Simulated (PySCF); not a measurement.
# Gas-phase XPS of `C[C@H](N)CF`, computed

Compound: C3H8FN.
Atom-mapped SMILES: `[CH3:1][C@H:2]([NH2:3])[CH2:4][F:5]`

Method: delta-SCF UKS SCAN, pcX-2 on the ionised atom, pcseg-1 elsewhere, spin-free X2C (PySCF 2.14.0). Each binding energy is the total energy of the core-ionised species, with the hole localised on one atom, minus that of the ground state; both are solved self-consistently, so orbital relaxation is included.

List the computed XPS lines with their assignment.

```json
{"atom(s)": "C1", "environment": "methyl carbon", "level": "C 1s", "binding energy (eV)": "290.60", "above the level's lowest (eV)": "0.00", "count": "1"}
{"atom(s)": "C2", "environment": "sp3 carbon bound to nitrogen", "level": "C 1s", "binding energy (eV)": "291.66", "above the level's lowest (eV)": "+1.06", "count": "1"}
{"atom(s)": "N3", "environment": "primary amine nitrogen", "level": "N 1s", "binding energy (eV)": "405.18", "above the level's lowest (eV)": "0.00", "count": "1"}
{"atom(s)": "C4", "environment": "sp3 C–F carbon", "level": "C 1s", "binding energy (eV)": "292.88", "above the level's lowest (eV)": "+2.28", "count": "1"}
{"atom(s)": "F5", "environment": "alkyl fluorine", "level": "F 1s", "binding energy (eV)": "692.36", "above the level's lowest (eV)": "0.00", "count": "1"}
```

Lowest listed C 1s: C1, bonded to C and 3 H. Highest, 2.28 eV above it: C4, bonded to F, C and 2 H.

Give the binding energy of F 1s of F5 in hartree and in kJ/mol.

692.36 eV = 25.4438 Eh = 66803 kJ/mol.

What is the longest wavelength that can ionise F 1s of F5 vertically?

λ = hc/E = 12398.42 eV Å / 692.36 eV = 17.907 Å.

One conformer (not necessarily the lowest) at the GFN2-xTB geometry, without solvent, vibrations or thermal averaging.

Conformer computed: `[CH3:1][C@H:2]([NH2:3])[CH2:4][F:5]`: C1–C2–C4–F5 -66°, H–N3–C2–C1 -58°, H–N3–C2–C1 61°.

Time and hardware: the PySCF run behind this (13 atoms in its input) took 40 s (wall time) on one thread (processor not recorded).
